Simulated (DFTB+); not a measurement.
# C2H2N2S (1,3,4-Thiadiazole): DFTB2-D4, part 2 of 2

DFTB+ 25.1. Earlier steps stand in the parts before.

## 3. The distorted shape

Input file mol.xyz:

```xyz
7

C     -0.638865     0.834259     1.059243
N     -1.450505     0.029159     0.451113
N     -0.834385    -0.707771    -0.499567
C      0.430205    -0.444411    -0.590347
S      0.978795     0.752269     0.504373
H     -0.951005     1.502219     1.849543
H      1.283780    -1.082350    -1.506180
```

Input file dftb_in.hsd:

```
Geometry = xyzFormat {
  <<< "mol.xyz"
}

Hamiltonian = DFTB {
  SCC = Yes
  SlaterKosterFiles = Type2FileNames {
    Prefix = "slakos/"
    Separator = ""
    Suffix = ".spl"
    LowerCaseTypeName = Yes
  }
  MaxAngularMomentum = {
    C = "p"
    N = "p"
    S = "d"
    H = "s"
  }
  SCCTolerance = 1e-08
  MaxSCCIterations = 300
  Filling = Fermi {
    Temperature [K] = 300
  }
  SpinPolarisation = Colinear {
    UnpairedElectrons = 0
  }
  SpinConstants = {
    ShellResolvedSpin = No
    C = -0.023
    N = -0.026
    S = -0.016
    H = -0.072
  }
  Dispersion = DftD4 {
    s6 = 1.0
    s8 = 1.2916225
    s9 = 0.0
    a1 = 0.5965326
    a2 = 4.8778602
  }
}

Analysis = {
  PrintForces = Yes
}

Options = {
  WriteResultsTag = Yes
}

ParserOptions = {
  ParserVersion = 14
}
```

On the command line:

```
$ dftb+ > output.log
```

Output:

```text
|  DFTB+ development version (commit: a23bfb2)

Reading input file 'dftb_in.hsd'
Parser version: 14

--------------------------------------------------------------------------------
Reading SK-files:
./slakos/cc.spl
./slakos/cn.spl
./slakos/cs.spl
./slakos/ch.spl
./slakos/nn.spl
./slakos/ns.spl
./slakos/nh.spl
./slakos/ss.spl
./slakos/sh.spl
./slakos/hh.spl
Done.

Processed input in HSD format written to 'dftb_pin.hsd'

Starting initialization...
--------------------------------------------------------------------------------
OpenMP threads:              1
Chosen random seed:          205308959
Current stacksize:           unlimited
Mode:                        Static calculation
Self consistent charges:     Yes
SCC-tolerance:                 0.100000E-07
Max. scc iterations:                    300
Shell resolved Hubbard:      No
Spin polarisation:           Yes
Nr. of up electrons:            13.000000
Nr. of down electrons:          13.000000
Periodic boundaries:         No
Electronic solver:           Relatively robust
Mixer:                       Broyden mixer
Mixing parameter:                  0.200000
Nr. of chrg. vec. in memory:            300
Max. SCC-cycles:                        300
Electronic temperature:              0.950045E-03 H      0.258520E-01 eV
Initial charges:             Set automatically (system chrg:   0.000E+00)
Included shells:             C:  s, p
                             N:  s, p
                             S:  s, p, d
                             H:  s
Using DFT-D4 dispersion corrections
Spin coupling constants:     C   1(s)-1(s):  -0.230000E-01
                             C   1(s)-2(p):  -0.230000E-01
                             C   2(p)-1(s):  -0.230000E-01
                             C   2(p)-2(p):  -0.230000E-01
                             N   1(s)-1(s):  -0.260000E-01
                             N   1(s)-2(p):  -0.260000E-01
                             N   2(p)-1(s):  -0.260000E-01
                             N   2(p)-2(p):  -0.260000E-01
                             S   1(s)-1(s):  -0.160000E-01
                             S   1(s)-2(p):  -0.160000E-01
                             S   1(s)-3(d):  -0.160000E-01
                             S   2(p)-1(s):  -0.160000E-01
                             S   2(p)-2(p):  -0.160000E-01
                             S   2(p)-3(d):  -0.160000E-01
                             S   3(d)-1(s):  -0.160000E-01
                             S   3(d)-2(p):  -0.160000E-01
                             S   3(d)-3(d):  -0.160000E-01
                             H   1(s)-1(s):  -0.720000E-01
Extra options:
                             Mulliken analysis
                             Force calculation
Force type                   original

--------------------------------------------------------------------------------

***  Geometry step: 0

 iSCC Total electronic   Diff electronic      SCC error
    1   -0.11761715E+02    0.00000000E+00    0.39682690E+00
    2   -0.11632699E+02   -0.11761715E+02    0.29264576E+00
    3   -0.11777692E+02    0.12901590E+00    0.76850787E-01
    4   -0.11784390E+02   -0.14499255E+00    0.24611150E-01
    5   -0.11784733E+02   -0.66986277E-02    0.64240495E-02
    6   -0.11784818E+02   -0.34269252E-03    0.33558288E-02
    7   -0.11784825E+02   -0.85259130E-04    0.83997991E-03
    8   -0.11784824E+02   -0.65732941E-05    0.66244787E-03
    9   -0.11784825E+02    0.22569372E-06    0.36565717E-03
   10   -0.11784825E+02   -0.27160383E-06    0.93656743E-04
   11   -0.11784825E+02   -0.10501978E-06    0.48869984E-04
   12   -0.11784825E+02   -0.47542166E-08    0.17364425E-05
   13   -0.11784825E+02   -0.21913262E-08    0.20338315E-06
   14   -0.11784825E+02   -0.24353852E-11    0.11385615E-06
   15   -0.11784825E+02   -0.23092639E-13    0.38915468E-10

Total Energy:                      -11.3043149536 H         -307.6061 eV
Extrapolated to 0K:                -11.3043149536 H         -307.6061 eV
Total Mermin free energy:          -11.3043149536 H         -307.6061 eV
Force related energy:              -11.3043149536 H         -307.6061 eV

--------------------------------------------------------------------------------
--------------------------------------------------------------------------------
SCC                                    +       0.01 ( 82.8%)       0.03 ( 92.6%)
--------------------------------------------------------------------------------
Missing                                +       0.00 ( 17.2%)       0.00 (  7.4%)
Total                                  =       0.01 (100.0%)       0.03 (100.0%)
--------------------------------------------------------------------------------
```

detailed.out:

```text
Fermi distribution function

Calculation with static geometry

********************************************************************************
 iSCC Total electronic   Diff electronic      SCC error
   15   -0.11784825E+02   -0.23092639E-13    0.38915468E-10
********************************************************************************

 Total charge:    -0.00000000

 Atomic gross charges (e)
 Atom           Charge
    1       0.05330656
    2      -0.11055495
    3      -0.11213471
    4       0.08253614
    5      -0.02637307
    6       0.07901650
    7       0.03420353

Nr. of electrons (up):     13.00000000
Atom populations (up)
 Atom       Population
    1       1.97334672
    2       2.55527748
    3       2.55606736
    4       1.95873193
    5       3.01318653
    6       0.46049175
    7       0.48289823

l-shell populations (up)
 Atom Sh.   l       Population
    1   1   0       0.60955432
    1   2   1       1.36379240
    2   1   0       0.74669775
    2   2   1       1.80857973
    3   1   0       0.74401420
    3   2   1       1.81205316
    4   1   0       0.63007502
    4   2   1       1.32865691
    5   1   0       0.88532748
    5   2   1       2.04188106
    5   3   2       0.08597800
    6   1   0       0.46049175
    7   1   0       0.48289823

Orbital populations (up)
 Atom Sh.   l   m       Population  Label
    1   1   0   0       0.60955432  s
    1   2   1  -1       0.47506773  p_y
    1   2   1   0       0.47491002  p_z
    1   2   1   1       0.41381465  p_x
    2   1   0   0       0.74669775  s
    2   2   1  -1       0.52340752  p_y
    2   2   1   0       0.52067739  p_z
    2   2   1   1       0.76449482  p_x
    3   1   0   0       0.74401420  s
    3   2   1  -1       0.64776040  p_y
    3   2   1   0       0.59845671  p_z
    3   2   1   1       0.56583605  p_x
    4   1   0   0       0.63007502  s
    4   2   1  -1       0.44316339  p_y
    4   2   1   0       0.44559617  p_z
    4   2   1   1       0.43989735  p_x
    5   1   0   0       0.88532748  s
    5   2   1  -1       0.71189927  p_y
    5   2   1   0       0.67948488  p_z
    5   2   1   1       0.65049691  p_x
    5   3   2  -2       0.01689364  d_xy
    5   3   2  -1       0.00810461  d_yz
    5   3   2   0       0.03723769  d_z2
    5   3   2   1       0.01308156  d_xz
    5   3   2   2       0.01066050  d_x2-y2
    6   1   0   0       0.46049175  s
    7   1   0   0       0.48289823  s

Nr. of electrons (down):     13.00000000
Atom populations (down)
 Atom       Population
    1       1.97334672
    2       2.55527748
    3       2.55606736
    4       1.95873193
    5       3.01318653
    6       0.46049175
    7       0.48289823

l-shell populations (down)
 Atom Sh.   l       Population
    1   1   0       0.60955432
    1   2   1       1.36379240
    2   1   0       0.74669775
    2   2   1       1.80857973
    3   1   0       0.74401420
    3   2   1       1.81205316
    4   1   0       0.63007502
    4   2   1       1.32865691
    5   1   0       0.88532748
    5   2   1       2.04188106
    5   3   2       0.08597800
    6   1   0       0.46049175
    7   1   0       0.48289823

Orbital populations (down)
 Atom Sh.   l   m       Population  Label
    1   1   0   0       0.60955432  s
    1   2   1  -1       0.47506773  p_y
    1   2   1   0       0.47491002  p_z
    1   2   1   1       0.41381465  p_x
    2   1   0   0       0.74669775  s
    2   2   1  -1       0.52340752  p_y
    2   2   1   0       0.52067739  p_z
    2   2   1   1       0.76449482  p_x
    3   1   0   0       0.74401420  s
    3   2   1  -1       0.64776040  p_y
    3   2   1   0       0.59845671  p_z
    3   2   1   1       0.56583605  p_x
    4   1   0   0       0.63007502  s
    4   2   1  -1       0.44316339  p_y
    4   2   1   0       0.44559617  p_z
    4   2   1   1       0.43989735  p_x
    5   1   0   0       0.88532748  s
    5   2   1  -1       0.71189927  p_y
    5   2   1   0       0.67948488  p_z
    5   2   1   1       0.65049691  p_x
    5   3   2  -2       0.01689364  d_xy
    5   3   2  -1       0.00810461  d_yz
    5   3   2   0       0.03723769  d_z2
    5   3   2   1       0.01308156  d_xz
    5   3   2   2       0.01066050  d_x2-y2
    6   1   0   0       0.46049175  s
    7   1   0   0       0.48289823  s

Spin  up
Fermi level:                        -0.1714006957 H           -4.6641 eV
Band energy:                        -5.7395824738 H         -156.1820 eV
TS:                                  0.0000000000 H            0.0000 eV
Band free energy (E-TS):            -5.7395824738 H         -156.1820 eV
Extrapolated E(0K):                 -5.7395824738 H         -156.1820 eV
Input / Output electrons (up):     13.0000000000     13.0000000000

Spin  down
Fermi level:                        -0.1714006957 H           -4.6641 eV
Band energy:                        -5.7395824738 H         -156.1820 eV
TS:                                  0.0000000000 H            0.0000 eV
Band free energy (E-TS):            -5.7395824738 H         -156.1820 eV
Extrapolated E(0K):                 -5.7395824738 H         -156.1820 eV
Input / Output electrons (down):     13.0000000000     13.0000000000

Energy H0:                         -11.7900236602 H         -320.8229 eV
Energy SCC:                          0.0051988067 H            0.1415 eV
Energy SPIN:                         0.0000000000 H            0.0000 eV
Total Electronic energy:           -11.7848248535 H         -320.6814 eV
Repulsive energy:                    0.4832349484 H           13.1495 eV
Dispersion energy:                  -0.0027250484 H           -0.0742 eV
Total energy:                      -11.3043149536 H         -307.6061 eV
Extrapolated to 0:                 -11.3043149536 H         -307.6061 eV
Total Mermin free energy:          -11.3043149536 H         -307.6061 eV
Force related energy:              -11.3043149536 H         -307.6061 eV

Non-constrained calculation

SCC converged

Total Forces
    1      0.011449514670      0.019716163701      0.017340265671
    2     -0.016725707201     -0.016361015571     -0.012291647188
    3     -0.015797144775     -0.009022202114     -0.004876370556
    4      0.075768600676     -0.043741677123     -0.067789686076
    5      0.008456749194      0.002754749442      0.000429132281
    6     -0.004968854622      0.006260625322      0.007999515091
    7     -0.058183157941      0.040393356344      0.059188790777

Maximal derivative component:        0.757686E-01 au

Dipole moment:    0.37478311    0.27547252    0.17992373 au
Dipole moment:    0.95260372    0.70018137    0.45732053 Debye
```

Run time: 0.1 s. Hardware: 1 thread of AMD EPYC 9R45 (Zen 5), shared host.

## 4. Results

This closing draws on all 2 parts.

Level: DFTB2-D4.

| quantity | value |
| --- | --- |
| first shape: total energy | -11.33667 Eh |
| first shape: dipole moment | 1.28 D |
| first shape: HOMO energy | -6.59 eV |
| first shape: LUMO energy | -2.61 eV |
| first shape: HOMO–LUMO gap | 3.98 eV |
| first shape: dispersion energy | -7.04 kJ/mol |
| first shape: largest force on an atom | 1.435 eV/Å |
| distorted shape: total energy | -11.30431 Eh |
| distorted shape: dipole moment | 1.27 D |
| distorted shape: HOMO energy | -6.67 eV |
| distorted shape: LUMO energy | -2.66 eV |
| distorted shape: HOMO–LUMO gap | 4.01 eV |
| distorted shape: dispersion energy | -7.15 kJ/mol |
| distorted shape: largest force on an atom | 5.691 eV/Å |
| energy change with the C4–H7 bond stretched from 1.081 to 1.405 Å | 0.880 eV |

**Reading.** With the C4–H7 bond stretched from 1.081 to 1.405 Å the energy rises by 0.88 eV (85.0 kJ/mol). The first shape isn't relaxed at this level, so the change isn't measured from a minimum. The largest force (first shape) is 1.43 eV/Å: the shape isn't a stationary point for this species at this level. The dipole (first shape) comes from point charges on the atoms alone, without atomic dipoles, so it is partial. The dipole (distorted shape) comes from point charges on the atoms alone, without atomic dipoles, so it is partial. Mulliken charges (distorted shape) run from -0.11 on N3 to +0.08 on C4.
